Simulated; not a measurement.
System: borane, BH₃ (charge 0, singlet). 
Structure (B3LYP-D3(BJ)/def2-TZVP minimum search):
```xyz
4

B      0.0000     0.0000     0.0000
H     -1.1494    -0.1057    -0.2868
H      0.4289    -0.5640     0.9553
H      0.7205     0.6696    -0.6685
```
Charge 0, spin multiplicity 1.

Basis-set convergence of Hartree-Fock and MP2 correlation energies (hartree) with the program. Correlated levels leave the core frozen unless marked. Spin-orbit coupling is left out. No relativistic terms.

```tsv
basis	functions	E(HF)	E(corr, MP2)
cc-pVDZ	29	-26.39069	-0.09201
cc-pVTZ	72	-26.40015	-0.11335
cc-pVQZ	145	-26.40208	-0.12040
cc-pV5Z	256	-26.40254	-0.12290
```

Extrapolating the two largest sets (X = 4 and 5) as X^-3: E(corr) = (125·(-0.12290) - 64·(-0.12040))/61 = -0.1255 Eh, an estimate of the basis-set limit. The largest set recovers 97.9 % of it, the smallest 73.3 %.
